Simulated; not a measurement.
Born–Oppenheimer molecular dynamics of C₃H₈N₂O (14 atoms, charge 0, multiplicity 1). It starts from a rough guess of a transition structure, not a stationary point.

The calculation used UKS PBE0-D4/STO-3G.

```json
{
  "ensemble": "NVE (velocity Verlet)",
  "time step": "0.5 fs",
  "steps asked": "150",
  "starting velocities drawn for": "1000 K",
  "seed": "280825"
}
```

Frames 2.5 fs apart, positions in Å, forces in eV/Å.

Velocities at 10 fs (Å/ps):

```
H -10.41 -7.58 42.44
O -9.09 0.86 -5.87
C -0.77 1.12 -16.08
C 4.57 4.35 2.06
C 1.05 -0.74 11.66
N -9.06 -3.34 -8.20
H 52.82 10.94 30.04
N 9.17 -0.41 5.67
H 41.86 -11.52 -12.63
H 19.22 -13.44 64.62
H -37.79 12.26 25.18
H 24.07 -0.17 10.56
H -24.00 -5.71 -16.59
H 19.29 -2.62 12.77
```

```xyz
14
Properties=species:S:1:pos:R:3:forces:R:3 time_fs=10 energy_less_start_eV=0.100 T=938
H -0.991 0.688 -1.252 0.62 -0.20 -0.95
O -1.000 0.566 0.033 2.32 -1.15 -0.22
C 0.163 -0.110 0.284 -0.95 0.21 -3.70
C 0.551 -0.393 1.696 -0.58 0.16 1.02
C -0.183 -0.049 2.779 1.76 -0.53 -0.48
N 0.933 -0.606 -0.827 -1.63 1.15 3.94
H 0.429 -0.122 -1.815 -0.78 0.35 -1.34
N -0.525 0.532 -2.453 -1.30 -4.49 4.44
H 1.479 -0.946 1.931 -0.21 0.10 -0.68
H 0.306 -0.366 3.710 -0.76 0.34 0.38
H -1.089 0.554 2.794 -0.26 -0.06 -0.14
H 1.836 -0.978 -0.449 0.21 -0.09 -0.50
H -1.093 -0.043 -3.121 0.13 0.18 0.48
H -0.190 1.283 -2.957 1.43 4.02 -2.26
14
Properties=species:S:1:pos:R:3:forces:R:3 time_fs=12.5 energy_less_start_eV=0.500 T=685
H -0.997 0.665 -1.187 0.58 0.08 -1.85
O -1.018 0.565 0.018 2.53 -1.33 0.29
C 0.158 -0.107 0.236 -1.33 0.27 -0.52
C 0.562 -0.383 1.704 0.15 -0.35 0.60
C -0.176 -0.052 2.809 1.11 -0.18 1.30
N 0.910 -0.613 -0.838 1.70 -0.26 4.59
H 0.523 -0.083 -1.797 -1.96 0.27 -2.27
N -0.505 0.523 -2.431 0.10 -0.10 0.42
H 1.554 -0.958 1.878 -1.88 1.06 -0.55
H 0.316 -0.379 3.844 -1.65 1.02 -2.49
H -1.162 0.565 2.851 2.00 -1.40 -0.37
H 1.876 -0.970 -0.448 -1.71 0.63 -1.08
H -1.130 -0.037 -3.133 1.37 1.05 1.31
H -0.117 1.365 -2.975 -1.01 -0.74 0.62
14
Properties=species:S:1:pos:R:3:forces:R:3 time_fs=15 energy_less_start_eV=0.111 T=931
H -0.970 0.646 -1.222 0.11 0.29 -0.66
O -1.027 0.560 0.004 2.23 -1.14 -0.65
C 0.147 -0.102 0.187 -1.22 0.21 2.73
C 0.572 -0.373 1.714 -2.08 0.88 -0.02
C -0.164 -0.056 2.844 1.50 -0.48 -1.43
N 0.893 -0.621 -0.831 0.26 0.75 0.69
H 0.506 -0.033 -1.898 -1.64 -0.86 -0.43
N -0.484 0.512 -2.407 2.13 3.88 -0.77
H 1.532 -0.916 1.795 -0.26 0.13 0.21
H 0.238 -0.337 3.850 -0.26 0.19 -0.82
H -1.132 0.503 2.886 0.78 -0.52 -0.57
H 1.832 -0.932 -0.502 0.25 -0.23 0.25
H -1.099 0.020 -3.079 -0.04 -0.52 -0.37
H -0.091 1.426 -2.969 -1.77 -2.60 1.85
14
Properties=species:S:1:pos:R:3:forces:R:3 time_fs=17.5 energy_less_start_eV=0.461 T=708
H -0.937 0.644 -1.292 -0.42 0.25 1.44
O -1.028 0.551 -0.013 1.27 -0.53 -1.73
C 0.129 -0.096 0.150 -0.61 -0.01 4.75
C 0.573 -0.359 1.725 -3.77 1.84 -0.40
C -0.143 -0.062 2.871 2.45 -0.89 -5.70
N 0.876 -0.625 -0.820 -0.99 0.81 -1.83
H 0.403 -0.034 -2.026 0.98 -1.89 1.53
N -0.456 0.517 -2.385 -1.17 1.63 -0.99
H 1.500 -0.868 1.723 1.74 -0.92 0.63
H 0.150 -0.288 3.825 1.72 -1.10 3.16
H -1.068 0.416 2.886 -2.31 1.27 -0.74
H 1.804 -0.906 -0.543 1.74 -0.78 1.18
H -1.067 0.050 -3.042 -0.89 -1.22 -0.92
H -0.159 1.359 -2.868 0.27 1.53 -0.38
14
Properties=species:S:1:pos:R:3:forces:R:3 time_fs=20 energy_less_start_eV=0.425 T=728
H -0.926 0.655 -1.287 -0.41 -0.08 1.33
O -1.024 0.540 -0.035 -0.24 0.32 -1.42
C 0.109 -0.091 0.137 0.46 -0.49 5.48
C 0.557 -0.338 1.733 0.19 -0.17 -1.88
C -0.112 -0.073 2.874 -0.37 -0.03 -0.58
N 0.858 -0.627 -0.815 2.33 -0.92 -1.32
H 0.350 -0.139 -2.069 1.85 -0.79 1.95
N -0.434 0.526 -2.368 -4.24 -2.06 -2.27
H 1.545 -0.860 1.687 -0.55 0.38 0.69
H 0.145 -0.291 3.935 0.68 -0.18 -0.97
H -1.109 0.386 2.845 0.03 0.15 -0.45
H 1.852 -0.919 -0.522 -1.38 0.17 0.34
H -1.077 0.021 -3.047 0.39 0.55 0.66
H -0.213 1.383 -2.791 1.26 3.16 -1.56
14
Properties=species:S:1:pos:R:3:forces:R:3 time_fs=22.5 energy_less_start_eV=0.718 T=545
H -0.937 0.662 -1.217 0.17 -0.20 -1.48
O -1.021 0.530 -0.063 -1.41 0.79 0.73
C 0.092 -0.088 0.151 1.42 -1.09 4.45
C 0.541 -0.317 1.731 2.78 -1.39 -3.15
C -0.083 -0.083 2.873 -3.38 0.97 2.25
N 0.848 -0.632 -0.817 2.50 -1.39 0.34
H 0.394 -0.281 -2.003 -0.01 1.95 1.00
N -0.427 0.531 -2.360 -0.93 1.99 -2.48
H 1.567 -0.835 1.691 -1.47 0.88 0.46
H 0.185 -0.308 4.003 0.02 0.34 -3.13
H -1.152 0.369 2.779 2.08 -0.71 0.32
H 1.834 -0.927 -0.479 -1.52 0.21 -0.15
H -1.072 0.017 -3.025 0.03 0.91 0.06
H -0.204 1.550 -2.788 -0.29 -3.25 0.78
14
Properties=species:S:1:pos:R:3:forces:R:3 time_fs=25 energy_less_start_eV=0.355 T=775
H -0.938 0.657 -1.229 0.59 -0.17 -2.84
O -1.022 0.522 -0.087 -1.20 0.53 2.57
C 0.080 -0.090 0.186 0.89 -0.94 1.94
C 0.537 -0.301 1.715 0.99 -0.57 -1.82
C -0.069 -0.089 2.880 -2.45 0.83 -1.55
N 0.847 -0.643 -0.816 -0.65 -0.33 2.10
H 0.444 -0.321 -1.879 -0.57 2.17 -0.36
N -0.425 0.542 -2.362 0.37 2.12 -0.29
H 1.516 -0.766 1.722 0.77 -0.22 0.02
H 0.231 -0.309 3.909 0.51 -0.10 -0.28
H -1.090 0.317 2.731 0.25 0.04 0.80
H 1.744 -0.928 -0.441 1.63 -0.78 0.27
H -1.068 0.062 -3.002 -0.77 0.18 -0.98
H -0.206 1.557 -2.752 -0.38 -2.75 0.43
14
Properties=species:S:1:pos:R:3:forces:R:3 time_fs=27.5 energy_less_start_eV=0.347 T=783
H -0.910 0.644 -1.387 -0.30 0.10 0.47
O -1.028 0.517 -0.103 0.04 -0.09 2.48
C 0.073 -0.096 0.231 -0.71 -0.06 -0.89
C 0.539 -0.289 1.691 -0.31 -0.10 0.51
C -0.067 -0.091 2.879 0.30 0.08 -5.40
N 0.845 -0.655 -0.807 -0.34 -0.22 3.93
H 0.466 -0.237 -1.775 -0.09 0.84 -1.32
N -0.423 0.560 -2.366 -1.38 -4.45 -0.61
H 1.508 -0.707 1.754 1.90 -0.73 -0.26
H 0.313 -0.318 3.805 1.34 -0.65 2.89
H -1.024 0.271 2.728 -3.02 1.20 0.77
H 1.729 -0.968 -0.393 1.11 -0.46 -0.49
H -1.100 0.122 -3.026 0.21 0.09 -0.12
H -0.221 1.438 -2.702 1.26 4.45 -1.95
14
Properties=species:S:1:pos:R:3:forces:R:3 time_fs=30 energy_less_start_eV=0.225 T=858
H -0.910 0.639 -1.504 -2.14 0.69 4.58
O -1.034 0.511 -0.109 0.57 -0.40 2.49
C 0.063 -0.103 0.272 -1.00 0.20 -3.26
C 0.540 -0.278 1.668 2.28 -1.13 2.03
C -0.065 -0.093 2.855 -0.20 -0.04 -0.79
N 0.842 -0.669 -0.781 0.91 -0.05 3.41
H 0.483 -0.107 -1.740 0.62 -1.08 -0.48
N -0.424 0.564 -2.376 1.12 0.38 -5.98
H 1.590 -0.683 1.770 -0.98 0.38 -0.62
H 0.453 -0.354 3.828 -0.98 0.57 -1.19
H -1.099 0.282 2.773 0.13 -0.07 0.98
H 1.774 -1.032 -0.373 -1.10 0.64 -1.20
H -1.123 0.185 -3.062 0.67 -0.28 -0.01
H -0.179 1.507 -2.739 0.10 0.17 0.05
14
Properties=species:S:1:pos:R:3:forces:R:3 time_fs=32.5 energy_less_start_eV=0.404 T=746
H -1.003 0.666 -1.407 1.13 -0.16 -0.14
O -1.038 0.504 -0.106 -0.31 0.07 2.51
C 0.048 -0.110 0.296 0.44 -0.46 -4.50
C 0.552 -0.273 1.655 2.10 -0.92 2.14
C -0.064 -0.095 2.826 -1.27 0.32 1.98
N 0.842 -0.682 -0.742 -0.57 1.36 1.15
H 0.529 -0.035 -1.738 -0.33 -1.77 -0.14
N -0.422 0.569 -2.406 0.82 4.67 -1.00
H 1.627 -0.642 1.752 -1.49 0.44 -0.59
H 0.545 -0.361 3.800 -1.89 0.90 -2.06
H -1.173 0.292 2.871 2.59 -0.96 0.24
H 1.769 -1.065 -0.416 -0.29 0.39 -0.08
H -1.111 0.232 -3.103 0.16 -0.66 -0.70
H -0.128 1.608 -2.784 -1.09 -3.22 1.20
14
Properties=species:S:1:pos:R:3:forces:R:3 time_fs=35 energy_less_start_eV=0.217 T=862
H -1.044 0.686 -1.300 2.06 -0.69 -2.13
O -1.044 0.498 -0.093 -1.14 0.58 2.27
C 0.036 -0.119 0.299 1.81 -0.98 -3.65
C 0.573 -0.271 1.653 -1.79 0.44 1.15
C -0.068 -0.095 2.805 -0.54 0.27 0.27
N 0.839 -0.690 -0.698 -2.15 2.23 -1.22
H 0.554 -0.062 -1.745 -1.37 -1.22 -0.20
N -0.417 0.590 -2.442 -0.53 0.74 2.07
H 1.593 -0.579 1.700 1.23 -0.50 -0.08
H 0.536 -0.321 3.668 0.02 0.07 1.10
H -1.113 0.252 2.984 0.76 -0.34 -0.51
H 1.751 -1.078 -0.465 1.14 -0.29 0.95
H -1.083 0.242 -3.178 0.60 -0.30 0.07
H -0.132 1.545 -2.768 -0.11 0.01 -0.09
14
Properties=species:S:1:pos:R:3:forces:R:3 time_fs=37.5 energy_less_start_eV=0.488 T=693
H -0.971 0.669 -1.309 0.89 -0.39 -1.85
O -1.053 0.493 -0.073 -0.75 0.53 0.78
C 0.032 -0.132 0.285 1.29 -0.32 -0.77
C 0.586 -0.268 1.655 -2.40 0.60 -0.38
C -0.074 -0.094 2.786 2.25 -0.53 -0.95
N 0.829 -0.688 -0.658 0.20 0.55 -3.47
H 0.506 -0.160 -1.763 -0.87 -0.26 0.16
N -0.415 0.614 -2.469 -1.45 -4.57 3.38
H 1.617 -0.541 1.643 1.21 -0.45 0.36
H 0.532 -0.275 3.600 1.63 -0.44 2.99
H -1.022 0.195 3.071 -3.12 0.84 -0.34
H 1.782 -1.100 -0.463 -0.73 0.46 0.66
H -1.023 0.235 -3.249 0.50 0.04 0.75
H -0.136 1.498 -2.761 1.37 3.95 -1.31
```

Of the whole run (75 fs, mean temperature of the second half 677 K): The conserved energy stayed within 1.1 meV per atom of its start (net change 0.45 meV per atom), so the integration is sound. A run of 0.075 ps of so small a system gives no equilibrium averages. The orbitals were unrestricted but ended closed-shell. Limits of this set-up: minimal basis.

Time of the run: 18 min on 1 thread of Arm Neoverse N1, with other jobs on the host, peak memory 0.15 GiB.
